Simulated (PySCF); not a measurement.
Molecule: SMILES C#C/C=C/C=S, C$_{5}$H$_{4}$S.

Cartesian coordinates in Å; atom numbers follow the order of the lines, from 1:
```xyz
10

C     2.8660   -0.3537    0.0064
C     1.6590   -0.4928   -0.0175
C     0.2587   -0.6781   -0.0522
C    -0.6479    0.2788    0.2719
C    -2.0644    0.0271    0.2183
S    -3.2176    1.1111    0.5979
H     3.9328   -0.2244    0.0293
H    -0.1007   -1.6676   -0.3628
H    -0.3204    1.2742    0.5859
H    -2.3464   -0.9893   -0.1055
```

Geometry PBE0-D3(BJ)/def2-SVP throughout; GIAO in PySCF 2.14, gas phase, one conformer, non-relativistic; equivalent atoms averaged; functional PBE0.

For orientation, def2-TZVP gives these shifts δ (against TMS, CS2 at the same level): C5 245.2, C4 157.2, C3 137.1, C2 84.2, S6 1269.4, H10 11.51, H9 7.17, H8 6.29, H7 4.43 ppm.

A run gave: C5 236.5, C4 148.1, C3 130.8, C2 78.8, S6 1239.6, H10 11.05, H9 6.68, H8 5.88, H7 4.30 ppm (shifts δ (against TMS, CS2 at the same level)).

Which basis set was used in that run?
A. cc-pVDZ
B. aug-cc-pVDZ
C. IGLO-III
D. def2-SVP
E. cc-pVTZ

## Answers

D. S6 tells them apart best: def2-SVP gives 1239.6, cc-pVTZ gives 1171.1, aug-cc-pVDZ gives 1128.4, IGLO-III gives 1253.7, cc-pVDZ gives 1158.1 ppm.

Wall-clock times with 10 atoms in the input: PBE0/cc-pVDZ NMR shielding, 6.3 s; PBE0/def2-SVP NMR shielding, 6.9 s; PBE0/aug-cc-pVDZ NMR shielding, 13 s; PBE0/cc-pVTZ NMR shielding, 19 s; PBE0/IGLO-III NMR shielding, 21 s; PBE0/def2-TZVP NMR shielding, 22 s. They ran on one thread (processor not recorded). The times give a sense of scale, and aren't a controlled comparison.
